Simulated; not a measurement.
The input, for the program:

```yaml
crystal:
  periodic: [false, false, false]
  atoms:
    - {symbol: B, position_ang: [0.000000, 0.000000, 0.000000]}
    - {symbol: H, position_ang: [0.359947, 0.705246, 0.703647]}
    - {symbol: H, position_ang: [-0.368316, -0.701078, 0.703480]}
    - {symbol: H, position_ang: [-0.358321, 0.701905, -0.707804]}
    - {symbol: H, position_ang: [0.366690, -0.706072, -0.699322]}
basis:
  gaussian: {orbitals: 6-31G}
magnetization: {spin_polarized: true, initial_magnetization: 1}
hamiltonian: {xc: hf}
output: {orbitals: {seedname: orbitals}}
```

```sh
$ dft run in.yaml --threads 1 --pin off --events-out ev --progress --plain --max-ram 2393MiB
```

Output:

```
254 factors; integrals over basis functions are off by at most 1.6e-4 eV
mean field evaluation 1: about -728.9001 eV, gradient 7.8e0 eV
mean field evaluation 2: about -728.9040 eV, gradient 7.8e0 eV
mean field evaluation 4: about -729.2761 eV, gradient 4.8e-1 eV
mean field evaluation 8: about -729.2798 eV, gradient 1.2e-5 eV
mean field -729.27979259 eV, -26.8005380541 hartree, gradient 1.2e-5 eV, S^2 0.756466; 0 other end points of the search recorded, 0 dependent functions left out
reference -729.27979259 eV, -26.8005380541 hartree; 5, 4 occupied and 12, 13 virtual orbitals, 254 factors
Total energy: -729.27979259 eV, -26.8005380541 hartree
```

Ran on 1 thread of Intel Xeon, shared host: 0.53 s wall, 0.07 GiB peak host memory.
